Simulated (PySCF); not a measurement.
Isomers of C4H8. Gas-phase values, no solvent. One relaxed conformer stands for each flexible species; it need not be the lowest. Strings in code marks are SMILES.

The four lowest singlet excitations (Tamm–Dancoff). Method: TPSSh-D3(BJ)/def2-TZVP // CAM-B3LYP-D3(BJ)/def2-TZVP (PySCF). Excitations are Tamm–Dancoff values on a coarser integration grid. The basis has no diffuse functions, so Rydberg states are missing or too high.

```json
[
 {"state": "S1", "energy (eV)": "8.45", "wavelength (nm)": "147", "oscillator strength": "0.040"},
 {"state": "S2", "energy (eV)": "8.45", "wavelength (nm)": "147", "oscillator strength": "0.040"},
 {"state": "S3", "energy (eV)": "8.74", "wavelength (nm)": "142", "oscillator strength": "0.000"},
 {"state": "S4", "energy (eV)": "8.90", "wavelength (nm)": "139", "oscillator strength": "0.007"}
]
```

Question: Which member gives these states?
A) `C=C(C)C`
B) `C/C=C/C`
C) `C1CCC1`
D) `C=CCC` (C–C–C–C torsion 120°)

Answer: C, `C1CCC1`
